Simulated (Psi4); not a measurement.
# C2H2N2S (1,3,4-Thiadiazole): r2SCAN/def2-SVP

What is the vertical ionisation energy of C2H2N2S (1,3,4-Thiadiazole) at r2SCAN/def2-SVP? 

The calculation is run with Psi4 1.11.

1 further run of the same task is left out (set aside as unsound or not needed).

**1. The molecule**

The species is C2H2N2S (7 atoms), meant as a singlet with charge 0. As SMILES, `c1nncs1`. The coordinates come from a PBE0-D4/def2-TZVP relaxation.

Bond lengths: C1–N2 1.295 Å, N2–N3 1.351 Å, N3–C4 1.295 Å, C1–S5 1.712 Å, C4–S5 1.712 Å, C1–H6 1.081 Å, C4–H7 1.081 Å. Angles: C1–N2–N3 112.6°, N2–C1–S5 114.2°, N2–N3–C4 112.6°, N3–C4–S5 114.2°, C1–S5–C4 86.4°, N2–C1–H6 123.1°, S5–C1–H6 122.6°, N3–C4–H7 123.1°, S5–C4–H7 122.6°.

**2. Energy and forces at r2SCAN/def2-SVP**

Contents of calc.in:

```
memory 2200 mb

molecule {
  0 1
  C
  N 1 R2
  N 2 R3 1 A3
  C 3 R4 2 A4 1 D4
  S 4 R5 3 A5 2 D5
  H 1 R6 2 A6 3 D6
  H 4 R7 3 A7 2 D7

  R2 = 1.294901
  R3 = 1.351467
  A3 = 112.55919
  R4 = 1.294908
  A4 = 112.55878
  D4 = -0.00096
  R5 = 1.712135
  A5 = 114.21976
  D5 = 0.00285
  R6 = 1.080822
  A6 = 123.13586
  D6 = -179.99946
  R7 = 1.08082
  A7 = 123.13515
  D7 = -179.99978
  symmetry c1
  no_reorient
  no_com
}

set reference rks
set puream true
set e_convergence 1e-09
set d_convergence 1e-08
set scf_type pk
set dft_radial_points 99
set dft_spherical_points 590

result, w = gradient("r2scan/def2-SVP", return_wfn=True)
```

Started as:

```sh
psi4 -i calc.in -o calc.out -n 1
```

calc.out:

```text
[...]
  Running in c1 symmetry.
[...]
  Nuclear repulsion =  208.478365884262018
[...]
  Multiplicity = 1
[...]
  Nalpha       = 22
  Nbeta        = 22
[...]
    Number of basis functions: 84
[...]
   @RKS iter   1:  -584.36728195077524    3.03418e-01   8.67768e-03 DIIS/ADIIS
[...]
   @RKS iter  12:  -584.67591750532279   -2.12594e-11   6.51807e-09 DIIS
[...]
    Orbital Energies [Eh]
    ---------------------
    Doubly Occupied:
       1A    -88.583295     2A    -14.210279     3A    -14.210129
       4A    -10.122831     5A    -10.122799     6A     -7.919335
       7A     -5.868679     8A     -5.865161     9A     -5.863029
      10A     -1.011583    11A     -0.796952    12A     -0.795513
      13A     -0.603909    14A     -0.570351    15A     -0.494416
      16A     -0.428947    17A     -0.412301    18A     -0.409502
      19A     -0.295179    20A     -0.288023    21A     -0.279812
      22A     -0.238184
[...]
  @RKS Final Energy:  -584.67591750532279
   => Energetics <=
    Nuclear Repulsion Energy =            208.4783658842620184
    One-Electron Energy =               -1214.8048884057332089
    Two-Electron Energy =                 472.5804558041478458
    DFT Exchange-Correlation Energy =     -50.9298507879995128
    Empirical Dispersion Energy =           0.0000000000000000
    VV10 Nonlocal Energy =                  0.0000000000000000
    Total Energy =                       -584.6759175053227864
[...]
 Multipole Moments:
 ------------------------------------------------------------------------------------
     Multipole            Electronic (a.u.)      Nuclear  (a.u.)        Total (a.u.)
 ------------------------------------------------------------------------------------
 L = 1.  Multiply by 2.5417464519 to convert [e a0] to [Debye]
 Dipole X            :          0.0000447           -0.0000364            0.0000084
 Dipole Y            :         -0.3747782           -0.1004905           -0.4752687
 Dipole Z            :         -0.9021642           -0.2419035           -1.1440677
 Magnitude           :                                                    1.2388589
[...]
  -Total Gradient:
     Atom            X                  Y                   Z
    ------   -----------------  -----------------  -----------------
       1       -0.000003843727    -0.004353887316     0.001726779274
       2        0.000000679686    -0.002396181971    -0.011244947560
       3        0.000004353520    -0.006272583045    -0.009627251046
       4       -0.000005303697     0.004290582349    -0.001873228873
       5        0.000004322243     0.007268943582     0.017499709759
       6       -0.000000007914    -0.006772798892     0.004992668293
       7       -0.000000179462     0.008318292558    -0.001275482801
[...]
```

It took 42 s on 1 thread of Intel Xeon Platinum 8375C at 2.90GHz (Ice Lake), shared host; peak memory 1.3 GiB.

**3. The doublet cation: the energy at U-r2SCAN/def2-SVP**

Contents of c2h2n2s.xyz:

```xyz
7
C2H2N2S
C     -0.441870     0.687030     0.847880
N     -1.253510    -0.118070     0.239750
N     -0.637390    -0.855000    -0.710930
C      0.627200    -0.591640    -0.801710
S      1.175790     0.605040     0.293010
H     -0.754010     1.354990     1.638180
H      1.283780    -1.082350    -1.506180
```

Contents of c2h2n2s.py:

```python
import psi4

psi4.set_memory('2200 MB')
psi4.set_num_threads(1)
psi4.set_output_file('psi4.out', False)

with open('c2h2n2s.xyz') as f:
    atoms = ''.join(f.readlines()[2:])
m = psi4.geometry('1 2\n' + atoms + 'symmetry c1\nno_reorient\nno_com')

options = {'reference': 'uks', 'puream': True, 'e_convergence': 1e-09, 'd_convergence': 1e-08, 'scf_type': 'pk', 'dft_radial_points': 99, 'dft_spherical_points': 590, 'maxiter': 100}
psi4.set_options(options)

e, wfn = psi4.energy('r2scan/def2-SVP', return_wfn=True)
psi4.oeprop(wfn, 'WIBERG_LOWDIN_INDICES', 'LOWDIN_CHARGES', 'MULLIKEN_CHARGES', title='R2SCAN')
print(f'r2scan/def2-SVP energy: {e:.10f} Eh')
```

Started as:

```sh
python c2h2n2s.py
```

psi4.out, shortened:

```text
[...]
  Running in c1 symmetry.
[...]
  Nuclear repulsion =  208.478373458827093
[...]
  Multiplicity = 2
[...]
  Nalpha       = 22
  Nbeta        = 21
[...]
    Number of basis functions: 84
[...]
   @UKS iter   1:  -583.97392722307495    6.96773e-01   8.04044e-03 DIIS/ADIIS
[...]
   @UKS iter  18:  -584.31020567366943   -6.82121e-13   4.76587e-09 DIIS
[...]
   @S^2 Observed:                7.592546850E-01
[...]
  @UKS Final Energy:  -584.31020567366943
   => Energetics <=
    Nuclear Repulsion Energy =            208.4783734588270931
    One-Electron Energy =               -1203.1327511544395747
    Two-Electron Energy =                 460.8837025311555635
    DFT Exchange-Correlation Energy =     -50.5395305092124403
    Empirical Dispersion Energy =           0.0000000000000000
    VV10 Nonlocal Energy =                  0.0000000000000000
    Total Energy =                       -584.3102056736694294
[...]
 Multipole Moments:
 ------------------------------------------------------------------------------------
     Multipole            Electronic (a.u.)      Nuclear  (a.u.)        Total (a.u.)
 ------------------------------------------------------------------------------------
 L = 1.  Multiply by 2.5417464519 to convert [e a0] to [Debye]
 Dipole X            :        -12.9511660           13.6402132            0.6890472
 Dipole Y            :         -6.6640989            7.0186885            0.3545896
 Dipole Z            :         -3.2277551            3.3994661            0.1717111
 Magnitude           :                                                    0.7937283
[...]
  Mulliken Charges: (a.u.)
   Center  Symbol    Alpha    Beta     Spin     Total
       1     C     2.95448  2.95217  0.00231  0.09335
       2     N     3.69759  3.23118  0.46640  0.07123
       3     N     3.69759  3.23119  0.46640  0.07122
       4     C     2.95448  2.95217  0.00231  0.09336
       5     S     7.87709  7.81337  0.06372  0.30953
       6     H     0.40939  0.40996 -0.00057  0.18066
       7     H     0.40939  0.40996 -0.00057  0.18065
   Total alpha = 22.00000, Total beta = 21.00000, Total charge =  1.00000
  Lowdin Charges: (a.u.)
[...]
```

Standard output:

```text
r2scan/def2-SVP energy: -584.3102056737 Eh
```

It took 77 s on 1 thread of Intel Xeon Platinum 8375C at 2.90GHz (Ice Lake), shared host; peak memory 1.3 GiB.

**4. Outcome**

Level: r2SCAN/def2-SVP.

| quantity | value |
| --- | --- |
| singlet C2H2N2S: total energy | -584.67592 Eh |
| singlet C2H2N2S: dipole moment | 3.15 D |
| singlet C2H2N2S: HOMO energy | -6.48 eV |
| singlet C2H2N2S: LUMO energy | -2.02 eV |
| singlet C2H2N2S: HOMO–LUMO gap | 4.46 eV |
| singlet C2H2N2S: largest force on an atom | 0.974 eV/Å |
| doublet cation: total energy | -584.31021 Eh |
| doublet cation: HOMO energy (highest over α and β) | -14.57 eV |
| doublet cation: LUMO energy (lowest over α and β) | -13.32 eV |
| doublet cation: ⟨S²⟩ | 0.759 |
| vertical ionisation energy (to the doublet cation) | 9.952 eV |

Removing an electron at fixed nuclei costs 9.95 eV (960 kJ/mol). The largest force (singlet C2H2N2S) is 0.97 eV/Å: the shape isn't a stationary point for this species at this level. The negative HOMO energy of the first species, 6.48 eV, lies 3.47 eV below that difference.
